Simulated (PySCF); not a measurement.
# UMP2/STO-6G run of SiHF2 (SMILES F[SiH]F)

What is the energy change on altering one bond length of SiHF2 at UMP2/STO-6G? The job is set up through a Python script.

The results are computed with PySCF 2.14.0.

15 further runs of the same task are left out: 5 that didn't finish, 10 set aside as unsound or not needed.

## 1. The molecule

SiHF2 has 4 atoms, charge 0, and is taken as a doublet. SMILES: `F[SiH]F`. The shape is that of a GFN2-xTB optimisation.

Bond lengths: F1–Si2 1.606 Å, Si2–F3 1.606 Å, Si2–H4 1.439 Å. Angles: F1–Si2–F3 100.4°, F1–Si2–H4 108.7°, F3–Si2–H4 108.6°.

## 2. The energy at UMP2/STO-6G

mol.xyz

```xyz
4

F      1.226950     0.652980    -0.410280
Si    -0.028060    -0.342890    -0.301090
F     -1.234200     0.716240    -0.252780
H      0.035310    -1.026330     0.964150
```

input.py

```python
from pyscf import gto, scf, mp

molecule = gto.M(
    atom='mol.xyz',
    charge=0,
    spin=1,
    verbose=3,
    basis='sto-6g',
    max_memory=1860,
)

calc0 = scf.UHF(molecule)
calc0.conv_tol = 1e-10
calc0.kernel()
if not calc0.converged:
    calc0 = calc0.newton().run(calc0.mo_coeff, calc0.mo_occ)

pt = mp.MP2(calc0, frozen=7).run()
energy = pt.e_tot
print('E(%s) = %.9f' % ('MP2', energy))
```

Launch:

```sh
OMP_NUM_THREADS=1 python input.py
```

The log of the run:

```text
converged SCF energy = -486.379486753132  <S^2> = 0.75425402  2S+1 = 2.0042495
E(UMP2) = -486.437150467572  E_corr = -0.0576637144400431
E(SCS-UMP2) = -486.440417298882  E_corr = -0.0609305457498688
E(MP2) = -486.437150468
```

Run time: 0.8 s. Hardware: 1 thread of Arm Neoverse V2, shared host; peak memory 0.12 GiB.

## 3. The distorted shape, same level

input.py

```python
from pyscf import gto, mp

mol = gto.M(
    atom='''
F      5.053664    -1.167749    -0.884866
Si     2.682039    -3.049670    -0.678527
F     -2.332300     1.353497    -0.477685
H      2.801791    -4.341185     1.712430
''',
    basis='sto-6g',
    unit='bohr',
    verbose=3,
    max_memory=1860,
    spin=1,
)

calc0 = mol.UHF()
calc0.conv_tol = 1e-10
calc0.kernel()
if not calc0.converged:
    calc0 = calc0.newton().run(calc0.mo_coeff, calc0.mo_occ)

pt = mp.MP2(calc0, frozen=7).run()
etot = pt.e_tot
print('E(%s) = %.9f' % ('MP2', etot))
```

Launch:

```sh
OMP_NUM_THREADS=1 python input.py
```

The log of the run:

```text
WARN: HOMO 0.197486256042805 >= LUMO 0.197556240569268

SCF not converged.
SCF energy = -486.285153668296 after 50 cycles  <S^2> = 0.75005121  2S+1 = 2.0000512
converged SCF energy = -486.285157341978  <S^2> = 0.75003621  2S+1 = 2.0000362
E(UMP2) = -486.335552537636  E_corr = -0.0503951956587987
E(SCS-UMP2) = -486.339297910432  E_corr = -0.054140568453931
E(MP2) = -486.335552538
```

It took 0.9 s on 1 thread of Arm Neoverse V2, shared host; peak memory 0.12 GiB.

## 4. Outcome

At UMP2/STO-6G, 7 core orbitals frozen:

| quantity | value |
| --- | --- |
| first shape: total energy | -486.43715 Eh |
| first shape: dipole moment (Hartree–Fock density) | 2.08 D |
| first shape: HOMO energy (Hartree–Fock orbitals) (highest over α and β) | -7.00 eV |
| first shape: LUMO energy (Hartree–Fock orbitals) (lowest over α and β) | 5.27 eV |
| first shape: correlation energy (7 core orbitals frozen) | -57.7 mEh |
| first shape: ⟨S²⟩ of the reference determinant | 0.754 |
| distorted shape: total energy | -486.33555 Eh |
| distorted shape: dipole moment (Hartree–Fock density) | 0.63 D |
| distorted shape: HOMO energy (Hartree–Fock orbitals) (highest over α and β) | -5.83 eV |
| distorted shape: LUMO energy (Hartree–Fock orbitals) (lowest over α and β) | 6.42 eV |
| distorted shape: correlation energy (7 core orbitals frozen) | -50.4 mEh |
| distorted shape: ⟨S²⟩ of the reference determinant | 0.750 |
| energy change with the Si2–F3 bond stretched from 1.606 to 3.533 Å | 2.765 eV |

With the Si2–F3 bond stretched from 1.606 to 3.533 Å the energy rises by 2.76 eV (64 kcal/mol). The first shape isn't relaxed at this level, so the change isn't measured from a minimum. The minimal basis adds a large error of its own. Mulliken charges (distorted shape) of the mean-field density run from -0.35 on F1 to +0.60 on Si2.
